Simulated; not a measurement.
**How the c axis length of Ge (I4₁/amd, No. 141, 2 atoms in the cell; start mp-1061054; high-pressure phase, here relaxed at zero pressure) moves with the method**

No measured value is used here.

```json
[
 {"level (code)": "LDA", "value (Å)": "2.771"},
 {"level (code)": "PBE", "value (Å)": "2.854"},
 {"level (code)": "PBEsol", "value (Å)": "2.794"},
 {"level (code)": "PBE-D3(BJ)", "value (Å)": "2.810"},
 {"level (code)": "r²SCAN", "value (Å)": "[?]"}
]
```

Fill in the missing entries.


- r²SCAN, value (Å): 2.834

LDA, PBE, PBEsol, PBE-D3(BJ), r²SCAN: the relaxation could not lower the start's symmetry, so the cell can be a saddle point above a distorted one. Cutoffs and k meshes differ between the levels. The program's density-functional and Hartree–Fock values are scalar-relativistic unless marked +SOC, with PAW data made under PBE.

A start named mp-… is a Materials Project structure, which need not be a measured phase.
